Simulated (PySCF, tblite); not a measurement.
# H₃NO: changes of charge

What do calculations give for the changes of charge of H₃NO (`NO`)?

Programs: tblite 0.8.0 and PySCF 2.14.0, with routines of our own; each step states its level. All values are computed. Atoms count from 0.

## Step 1: The starting structure

5 atoms, charge 0, multiplicity 1; geometry from: start built from the parent or by distance geometry.

## Step 2: Relaxing the molecule with GFN2-xTB

What the job is given:

```
{"job": {"kind": "relax", "xc": "GFN2-xTB", "basis": "xTB"}, "charge": 0, "multiplicity": 1}
N     -0.441300    -0.007400     0.286200
O      0.739700    -0.524200     0.045000
H     -1.155300    -0.604300    -0.182400
H     -0.548500     0.984100    -0.077600
H      1.422700     0.157400    -0.105600
```

Command:

```console
OMP_NUM_THREADS=1 python redox_run.py task.json out
```

One launch serves the whole session: the jobs run in the order shown.

What it wrote:

```text
step      E/eV     max force
  0    -229.10414    6.394
  1    -229.43760    1.916
  2    -229.48518    0.554
  3    -229.49445    0.344
  4    -229.50140    0.371
  5    -229.51349    0.438
  6    -229.52002    0.314
  7    -229.52856    0.421
  8    -229.54273    0.744
  9    -229.56359    0.972
 10    -229.59835    0.972
 11    -229.61536    0.634
 12    -229.63022    0.522
 13    -229.62367    1.335
 14    -229.65026    0.545
 15    -229.66319    0.377
 16    -229.68531    1.228
 17    -229.69894    0.213
 18    -229.70665    0.155
 19    -229.70995    0.632
 20    -229.71328    0.241
 21    -229.71517    0.154
 22    -229.71856    0.130
 23    -229.71933    0.138
 24    -229.72059    0.130
 25    -229.72209    0.111
 26    -229.72315    0.055
 27    -229.72337    0.041
 28    -229.72338    0.039
 29    -229.72341    0.020
 30    -229.72342    0.009
```

Hardware: 1 thread of Arm Neoverse V2, shared host.

Along the way: (the energy doesn't fall at every step)

```csv
step,energy from step 0 (eV),largest force (eV/Å)
0,0.0000,6.3938
1,-0.3335,1.9163
2,-0.3810,0.5536
3,-0.3903,0.3441
4,-0.3973,0.3706
5,-0.4093,0.4376
6,-0.4159,0.3144
7,-0.4244,0.4207
8,-0.4386,0.7438
9,-0.4595,0.9723
10,-0.4942,0.9716
11,-0.5112,0.6342
12,-0.5261,0.5220
13,-0.5195,1.3347
14,-0.5461,0.5448
15,-0.5590,0.3768
16,-0.5812,1.2278
17,-0.5948,0.2130
18,-0.6025,0.1548
19,-0.6058,0.6321
20,-0.6091,0.2411
21,-0.6110,0.1537
22,-0.6144,0.1301
23,-0.6152,0.1379
24,-0.6164,0.1298
25,-0.6180,0.1114
26,-0.6190,0.0547
27,-0.6192,0.0410
28,-0.6192,0.0394
29,-0.6193,0.0196
30,-0.6193,0.0090
```

Distances of close pairs at the start and the end, largest changes first:

```csv
bond,before (Å),after (Å),change (Å)
N0–O1,1.311,1.432,+0.120
N0–H3,1.062,1.020,-0.042
N0–H2,1.042,1.020,-0.022
O1–H4,0.977,0.967,-0.010
```

The final coordinates are the input of the step that follows.

## Step 3: Vibrational analysis with GFN2-xTB

What the job is given:

```
{"job": {"kind": "ir", "xc": "GFN2-xTB", "basis": "xTB"}, "charge": 0, "multiplicity": 1}
N     -0.419256     0.150564     0.244089
O      0.799454    -0.255569    -0.387822
H     -1.060642    -0.634696     0.135037
H     -0.779405     0.918297    -0.322045
H      1.477093    -0.172890     0.296371
```

What it wrote:

```text
mode    cm-1     km/mol
  1     248.9    229.38
  2    1039.3     37.32
  3    1117.3    158.52
  4    1216.8      0.01
  5    1286.9     38.15
  6    1527.6     27.03
  7    3312.0      5.04
  8    3345.2      4.51
  9    3506.2     22.26
ZPE 99.291  H(298)-E 110.716  G(298)-E 39.763 kJ/mol  S 237.98 J/(mol K)
```

The strongest bands and the atoms that carry them (share of the mass-weighted mode):

```csv
cm⁻¹,km/mol,atoms
249,229.4,"H4 65 %, H2 15 %, H3 15 %"
1039,37.3,"N0 51 %, O1 28 %"
1117,158.5,"H2 28 %, H3 28 %, O1 23 %, H4 12 %"
1287,38.1,H4 73 %
1528,27.0,"H2 46 %, H3 46 %"
3312,5.0,"H2 50 %, H3 46 %"
3345,4.5,"H3 48 %, H2 44 %"
3506,22.3,H4 94 %
```

## Step 4: Geometry optimisation at PBE0-D3(BJ)/def2-SVP

What the job is given:

```
{"job": {"xc": "PBE0", "basis": "def2-SVP", "d3": "d3bj", "grid": 1, "kind": "geom"}, "charge": 0, "multiplicity": 1}
N     -0.419256     0.150564     0.244089
O      0.799454    -0.255569    -0.387822
H     -1.060642    -0.634696     0.135037
H     -0.779405     0.918297    -0.322045
H      1.477093    -0.172890     0.296371
```

What it wrote:

```text
step   0  E = -131.46699372  max force = 0.018224
step   1  E = -131.45839626  max force = 0.046022
step   2  E = -131.46570057  max force = 0.022169
step   3  E = -131.46756444  max force = 0.005111
step   4  E = -131.46773833  max force = 0.002145
step   5  E = -131.46777422  max force = 0.000396
step   6  E = -131.46777552  max force = 0.000144
optimisation converged
```

Run time: 2.2 s. Hardware: 1 thread of Arm Neoverse V2, shared host.

Relaxation path: (the energy doesn't fall at every step)

```csv
step,energy from step 0 (eV),largest force component (eV/Å)
0,0.0000,0.9371
1,0.2339,2.3665
2,0.0352,1.1400
3,-0.0155,0.2628
4,-0.0203,0.1103
5,-0.0212,0.0204
6,-0.0213,0.0074
```

Close pairs (by a distance rule), those that changed most:

```csv
bond,before (Å),after (Å),change (Å)
N0–O1,1.432,1.411,-0.021
O1–H4,0.967,0.963,-0.004
N0–H2,1.020,1.022,+0.003
N0–H3,1.020,1.022,+0.002
```

The end geometry stands in the next job.

```csv
at the end point,value
point group (found at 0.08 Å tolerance),Cs
"rotational constants (GHz, main isotopes)","193.5, 26.323, 26.272"
dipole moment (D),0.57
```

## Step 5: Harmonic vibrations (H3NO): PBE0-D3(BJ)/def2-SVP

What the job is given:

```
{"job": {"xc": "PBE0", "basis": "def2-SVP", "d3": "d3bj", "grid": 2, "kind": "hessian"}, "charge": 0, "multiplicity": 1}
N      0.420350    -0.252160     0.116593
O     -0.755648     0.488198    -0.126233
H      1.088257     0.072878    -0.585842
H      0.192548    -1.208464    -0.163257
H     -0.928826     0.904532     0.724419
```

What it wrote:

```text
coarse grid: 4008 points
cycle   1  E = -131.4007067245  dE =  1.071e-01  |g| = 5.084e-01  |ddm| = 2.043e+00
cycle   2  E = -131.3731612020  dE =  2.755e-02  |g| = 6.460e-01  |ddm| = 7.930e-01
cycle   3  E = -131.4491586016  dE = -7.600e-02  |g| = 7.126e-02  |ddm| = 4.621e-01
cycle   4  E = -131.4500056671  dE = -8.471e-04  |g| = 2.636e-02  |ddm| = 6.014e-02
cycle   5  E = -131.4501488014  dE = -1.431e-04  |g| = 3.416e-03  |ddm| = 2.105e-02
cycle   6  E = -131.4501511286  dE = -2.327e-06  |g| = 3.031e-04  |ddm| = 2.663e-03
final grid: 38320 points
cycle   7  E = -131.4677693583  dE = -7.154e-06  |g| = 6.593e-03  |ddm| = 1.118e-02
cycle   8  E = -131.4677588779  dE =  1.048e-05  |g| = 9.942e-03  |ddm| = 1.071e-02
cycle   9  E = -131.4677779436  dE = -1.907e-05  |g| = 4.337e-04  |ddm| = 6.361e-03
cycle  10  E = -131.4677779799  dE = -3.625e-08  |g| = 9.139e-05  |ddm| = 3.855e-04
cycle  11  E = -131.4677779815  dE = -1.658e-09  |g| = 9.122e-06  |ddm| = 6.850e-05
cycle  12  E = -131.4677779816  dE = -2.049e-11  |g| = 1.683e-06  |ddm| = 1.222e-05
converged SCF energy = -131.4677779816

mode    cm-1
  1     423.9
  2     995.6
  3    1149.7
  4    1354.5
  5    1409.5
  6    1670.1
  7    3473.1
  8    3554.6
  9    3869.7
ZPE 107.069  H(298)-E 117.939  G(298)-E 48.159 kJ/mol  S 234.04 J/(mol K)
```

It took 5 s on 1 thread of Arm Neoverse V2, shared host.

Zero-point energy 107.07 kJ/mol (xTB gave 99.29).

## Step 6: Single point (H₃NO): B3LYP-D3(BJ)/ma-def2-TZVP

Geometry: PBE0-D3(BJ)/def2-SVP.

What the job is given:

```
{"job": {"kind": "sp", "xc": "B3LYP", "basis": "ma-def2-TZVP", "d3": "d3bj", "grid": 2}, "charge": 0, "multiplicity": 1}
N      0.420350    -0.252160     0.116593
O     -0.755648     0.488198    -0.126233
H      1.088257     0.072878    -0.585842
H      0.192548    -1.208464    -0.163257
H     -0.928826     0.904532     0.724419
```

What it wrote:

```text
coarse grid: 4008 points
cycle   1  E = -131.7256874425  dE =  1.243e-01  |g| = 5.745e-01  |ddm| = 1.442e+00
cycle   2  E = -131.6329689799  dE =  9.272e-02  |g| = 9.243e-01  |ddm| = 1.052e+00
cycle   3  E = -131.7841039395  dE = -1.511e-01  |g| = 8.861e-02  |ddm| = 6.665e-01
cycle   4  E = -131.7851954235  dE = -1.091e-03  |g| = 4.086e-02  |ddm| = 6.278e-02
cycle   5  E = -131.7855094851  dE = -3.141e-04  |g| = 8.204e-03  |ddm| = 2.670e-02
cycle   6  E = -131.7855223398  dE = -1.285e-05  |g| = 5.349e-04  |ddm| = 4.687e-03
cycle   7  E = -131.7855223940  dE = -5.417e-08  |g| = 8.348e-05  |ddm| = 4.227e-04
final grid: 38320 points
cycle   8  E = -131.7815757190  dE = -2.023e-05  |g| = 4.369e-03  |ddm| = 1.265e-02
cycle   9  E = -131.7815721349  dE =  3.584e-06  |g| = 6.057e-03  |ddm| = 6.192e-03
cycle  10  E = -131.7815793850  dE = -7.250e-06  |g| = 5.074e-04  |ddm| = 3.700e-03
cycle  11  E = -131.7815794123  dE = -2.734e-08  |g| = 3.087e-04  |ddm| = 3.768e-04
cycle  12  E = -131.7815794279  dE = -1.562e-08  |g| = 3.146e-05  |ddm| = 1.759e-04
cycle  13  E = -131.7815794281  dE = -1.876e-10  |g| = 3.955e-06  |ddm| = 2.366e-05
converged SCF energy = -131.7815794281
```

Run time: 0.71 s. Hardware: 1 thread of Arm Neoverse V2, shared host.

## Step 7: Single point (H3NO+ (doublet)): B3LYP-D3(BJ)/ma-def2-TZVP

Geometry: PBE0-D3(BJ)/def2-SVP, that of another charge or spin state.

What the job is given:

```
{"job": {"kind": "sp", "xc": "B3LYP", "basis": "ma-def2-TZVP", "d3": "d3bj", "grid": 2}, "charge": 1, "multiplicity": 2}
N      0.420350    -0.252160     0.116593
O     -0.755648     0.488198    -0.126233
H      1.088257     0.072878    -0.585842
H      0.192548    -1.208464    -0.163257
H     -0.928826     0.904532     0.724419
```

What it wrote:

```text
final grid: 38320 points
cycle   1  E = -131.2875829914  dE =  3.624e-02  |g| = 5.222e-01  |ddm| = 5.153e-01
cycle   2  E = -131.1506198366  dE =  1.370e-01  |g| = 7.543e-01  |ddm| = 5.900e-01
cycle   3  E = -131.3827279361  dE = -2.321e-01  |g| = 1.734e-01  |ddm| = 3.986e-01
cycle   4  E = -131.3928742864  dE = -1.015e-02  |g| = 2.996e-02  |ddm| = 8.907e-02
cycle   5  E = -131.3932320731  dE = -3.578e-04  |g| = 4.265e-03  |ddm| = 1.696e-02
cycle   6  E = -131.3932452677  dE = -1.319e-05  |g| = 2.601e-03  |ddm| = 4.325e-03
cycle   7  E = -131.3932493760  dE = -4.108e-06  |g| = 6.039e-04  |ddm| = 2.400e-03
cycle   8  E = -131.3932498132  dE = -4.371e-07  |g| = 1.612e-04  |ddm| = 1.070e-03
cycle   9  E = -131.3932499423  dE = -1.291e-07  |g| = 1.020e-04  |ddm| = 6.973e-04
cycle  10  E = -131.3932500040  dE = -6.170e-08  |g| = 5.480e-05  |ddm| = 5.447e-04
cycle  11  E = -131.3932500338  dE = -2.976e-08  |g| = 3.242e-05  |ddm| = 5.154e-04
cycle  12  E = -131.3932500392  dE = -5.472e-09  |g| = 1.088e-05  |ddm| = 2.410e-04
converged SCF energy = -131.3932500392
```

Wall time 1.6 s (1 thread of Arm Neoverse V2, shared host).

## Step 8: Optimising the geometry with GFN2-xTB

This step treats H₃NO+ (doublet), labelled `[NH2+]O` (the label fixes atoms and charge, not where charge and spin sit).

What the job is given:

```
{"job": {"kind": "relax", "xc": "GFN2-xTB", "basis": "xTB"}, "charge": 1, "multiplicity": 2}
N      0.436600    -0.258300     0.111300
O     -0.766400     0.496900    -0.149200
H      1.105700     0.065300    -0.582700
H      0.190100    -1.193800    -0.183900
H     -0.932100     0.900700     0.735800
```

What it wrote:

```text
step      E/eV     max force
  0    -213.85984    4.549
  1    -214.26715    2.506
  2    -214.44680    2.855
  3    -214.61157    1.443
  4    -214.70669    0.535
  5    -214.71573    0.534
  6    -214.74426    0.896
  7    -214.68779    2.278
  8    -214.79649    1.156
  9    -214.83657    1.137
 10    -214.99069    3.007
 11    -215.12451    0.683
 12    -215.18048    0.662
 13    -215.25045    1.469
 14    -215.28862    0.495
 15    -215.30505    0.377
 16    -215.31088    0.244
 17    -215.31481    0.232
 18    -215.31959    0.233
 19    -215.32423    0.176
 20    -215.32654    0.132
 21    -215.32721    0.056
 22    -215.32733    0.021
 23    -215.32736    0.017
 24    -215.32737    0.013
 25    -215.32738    0.012
 26    -215.32739    0.006
```

The steps of the relaxation: (the energy doesn't fall at every step)

```csv
step,energy from step 0 (eV),largest force (eV/Å)
0,0.0000,4.5492
1,-0.4073,2.5062
2,-0.5870,2.8551
3,-0.7517,1.4431
4,-0.8469,0.5352
5,-0.8559,0.5340
6,-0.8844,0.8960
7,-0.8280,2.2784
8,-0.9367,1.1560
9,-0.9767,1.1373
10,-1.1309,3.0067
11,-1.2647,0.6831
12,-1.3206,0.6616
13,-1.3906,1.4694
14,-1.4288,0.4945
15,-1.4452,0.3769
16,-1.4510,0.2439
17,-1.4550,0.2323
18,-1.4598,0.2330
19,-1.4644,0.1761
20,-1.4667,0.1320
21,-1.4674,0.0564
22,-1.4675,0.0206
23,-1.4675,0.0165
24,-1.4675,0.0132
25,-1.4675,0.0116
26,-1.4676,0.0059
```

Close pairs (by a distance rule), those that changed most:

```csv
bond,before (Å),after (Å),change (Å)
N0–O1,1.444,1.296,-0.148
N0–H3,1.011,1.025,+0.013
N0–H2,1.017,1.022,+0.005
O1–H4,0.987,0.988,+0.001
```

The next job starts from the end point, and lists it.

## Step 9: Vibrational analysis with GFN2-xTB

What the job is given:

```
{"job": {"kind": "ir", "xc": "GFN2-xTB", "basis": "xTB"}, "charge": 1, "multiplicity": 2}
N      0.282106    -0.310828    -0.157053
O     -0.820438     0.221360     0.267757
H      1.141764     0.225857    -0.290490
H      0.221267    -1.315360    -0.350267
H     -0.790774     1.189660     0.461363
```

What it wrote:

```text
mode    cm-1     km/mol
  1     404.8     85.92
  2     637.2    395.95
  3    1010.7     92.44
  4    1230.7    133.88
  5    1311.9     63.57
  6    1380.6      3.54
  7    3178.2    235.36
  8    3232.6     56.53
  9    3285.2    219.99
ZPE 93.739  H(298)-E 105.004  G(298)-E 33.323 kJ/mol  S 240.42 J/(mol K)
```

Hardware: 1 thread of Arm Neoverse V2, shared host.

The strongest bands and the atoms that carry them (share of the mass-weighted mode):

```csv
cm⁻¹,km/mol,atoms
405,85.9,"H2 53 %, N0 19 %, H3 13 %, H4 11 %"
637,395.9,"H4 51 %, H3 43 %"
1011,92.4,"H3 37 %, H4 29 %, H2 27 %"
1231,133.9,"H4 56 %, H2 16 %, O1 12 %, N0 12 %"
1312,63.6,"H3 39 %, H2 38 %, O1 16 %"
3178,235.4,H4 88 %
3233,56.5,"H3 62 %, H2 29 %"
3285,220.0,"H2 60 %, H3 30 %"
```

## Step 10: Optimising the geometry at PBE0-D3(BJ)/def2-SVP

This step treats H3NO+ (doublet), labelled `[NH2+]O` (the label fixes atoms and charge, not where charge and spin sit).

What the job is given:

```
{"job": {"xc": "PBE0", "basis": "def2-SVP", "d3": "d3bj", "grid": 1, "kind": "geom"}, "charge": 1, "multiplicity": 2}
N      0.282106    -0.310828    -0.157053
O     -0.820438     0.221360     0.267757
H      1.141764     0.225857    -0.290490
H      0.221267    -1.315360    -0.350267
H     -0.790774     1.189660     0.461363
```

What it wrote:

```text
step   0  E = -131.14796007  max force = 0.021963
step   1  E = -131.14488818  max force = 0.019564
step   2  E = -131.14763838  max force = 0.010735
step   3  E = -131.14846000  max force = 0.009305
step   4  E = -131.14880088  max force = 0.006288
step   5  E = -131.14910886  max force = 0.002300
step   6  E = -131.14919304  max force = 0.001284
step   7  E = -131.14921997  max force = 0.001196
step   8  E = -131.14922389  max force = 0.000148
optimisation converged
```

Run time: 4.1 s. Hardware: 1 thread of Arm Neoverse V2, shared host.

Step by step: (the energy doesn't fall at every step)

```csv
step,energy from step 0 (eV),largest force component (eV/Å)
0,0.0000,1.1294
1,0.0836,1.0060
2,0.0088,0.5520
3,-0.0136,0.4785
4,-0.0229,0.3233
5,-0.0313,0.1183
6,-0.0336,0.0660
7,-0.0343,0.0615
8,-0.0344,0.0076
```

Close pairs (by a distance rule), those that changed most:

```csv
bond,before (Å),after (Å),change (Å)
N0–O1,1.296,1.277,-0.019
N0–H2,1.022,1.029,+0.007
O1–H4,0.988,0.983,-0.005
N0–H3,1.025,1.028,+0.003
```

The final coordinates are the input of the step that follows.

```csv
at the end point,value
point group (found at 0.08 Å tolerance),Cs
"rotational constants (GHz, main isotopes)","210.3, 31.839, 27.652"
⟨S²⟩,0.754
```

## Step 11: Harmonic vibrations (H₃NO+ (doublet), [NH2+]O): PBE0-D3(BJ)/def2-SVP

What the job is given:

```
{"job": {"xc": "PBE0", "basis": "def2-SVP", "d3": "d3bj", "grid": 2, "kind": "hessian"}, "charge": 1, "multiplicity": 2}
N      0.082687    -0.165406    -0.396506
O     -0.461788    -0.075959     0.755413
H      0.777564     0.516900    -0.728009
H     -0.232201    -0.967891    -0.956653
H     -0.132523     0.702795     1.256622
```

What it wrote:

```text
coarse grid: 4008 points
cycle   1  E = -131.0822464154  dE =  5.960e-01  |g| = 3.443e-01  |ddm| = 1.493e+00
cycle   2  E = -131.0202296038  dE =  6.202e-02  |g| = 5.466e-01  |ddm| = 5.309e-01
cycle   3  E = -131.1306120468  dE = -1.104e-01  |g| = 5.645e-02  |ddm| = 3.405e-01
cycle   4  E = -131.1316439461  dE = -1.032e-03  |g| = 1.858e-02  |ddm| = 4.094e-02
cycle   5  E = -131.1317799608  dE = -1.360e-04  |g| = 4.834e-03  |ddm| = 1.605e-02
cycle   6  E = -131.1317917198  dE = -1.176e-05  |g| = 8.575e-04  |ddm| = 4.106e-03
cycle   7  E = -131.1317924643  dE = -7.445e-07  |g| = 1.935e-04  |ddm| = 1.311e-03
final grid: 38320 points
cycle   8  E = -131.1492218778  dE = -7.465e-06  |g| = 5.176e-03  |ddm| = 8.021e-03
cycle   9  E = -131.1492016098  dE =  2.027e-05  |g| = 9.132e-03  |ddm| = 8.255e-03
cycle  10  E = -131.1492323345  dE = -3.072e-05  |g| = 3.729e-04  |ddm| = 5.203e-03
cycle  11  E = -131.1492323927  dE = -5.825e-08  |g| = 1.270e-04  |ddm| = 3.105e-04
cycle  12  E = -131.1492324007  dE = -7.938e-09  |g| = 4.092e-05  |ddm| = 1.079e-04
cycle  13  E = -131.1492324017  dE = -1.055e-09  |g| = 7.639e-06  |ddm| = 4.897e-05
cycle  14  E = -131.1492324018  dE = -5.525e-11  |g| = 1.357e-06  |ddm| = 1.295e-05
converged SCF energy = -131.1492324018

mode    cm-1
  1     425.5
  2     688.7
  3    1176.2
  4    1414.7
  5    1495.8
  6    1630.7
  7    3436.1
  8    3593.4
  9    3656.6
ZPE 104.779  H(298)-E 115.840  G(298)-E 44.488 kJ/mol  S 239.32 J/(mol K)
```

It took 9.6 s on 1 thread of Arm Neoverse V2, shared host.

Zero-point energy 104.78 kJ/mol (xTB gave 93.74).

(Continued in part 2 of 3.)
